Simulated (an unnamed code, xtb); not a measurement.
GFN2-xTB against B3LYP (VWN5)-D3(BJ) for C6H6 (SMILES c1ccccc1), multiplicity 1. Each level is taken at its own relaxed geometries (xtb for GFN2-xTB; the unnamed code for the rest; where no basis is named, def2-TZVP; DFT functionals carry a dispersion term only where D3 is named).

The structure compared is the lowest at B3LYP (VWN5)-D3(BJ) among those that both levels reach and that pass the checks made (modes over 15 cm⁻¹, clear bonding, no singlet with degenerate open orbitals and, where defined, T1 under 0.022 for singlets or 0.03 for open shells and <S²> within 0.1 of the pure value). Its geometry at B3LYP (VWN5)-D3(BJ):

```xyz
12

C      1.3905     0.0259     0.0175
C      0.7184    -1.1899    -0.0488
C     -0.6721    -1.2158    -0.0663
C     -1.3905    -0.0259    -0.0175
C     -0.7184     1.1899     0.0488
C      0.6721     1.2158     0.0663
H      2.4731     0.0461     0.0311
H      1.2777    -2.1164    -0.0868
H     -1.1954    -2.1625    -0.1179
H     -2.4731    -0.0461    -0.0312
H     -1.2777     2.1164     0.0867
H      1.1954     2.1625     0.1179
```
Charge 0, spin multiplicity 1.

```csv
quantity,GFN2-xTB,B3LYP (VWN5)-D3(BJ),GFN2-xTB − B3LYP (VWN5)-D3(BJ)
mean C–C bond (Å),1.385,1.391,-0.006
mean C–H bond (Å),1.080,1.083,-0.002
highest mode (cm⁻¹),3092,3196,-104
harmonic zero-point energy (kcal/mol),61.19,62.85,-1.66
```

The ab initio and DFT runs are restricted. Only some starts were tried; other isomers or loose complexes may lie lower. Modes are matched by rank, not by symmetry. 

B3LYP (VWN5)-D3(BJ) is itself an approximate functional, so these are differences between two approximations. Differences are taken before rounding.
Bonds are judged by distance (1.2 times the sum of covalent radii, 1.32 for bridging hydrogen, 1.5 where pieces are held stiffly; atoms across a flat four-ring of two O, N, S or halogen bridges, and doubly bridged s-block atoms, are not joined).
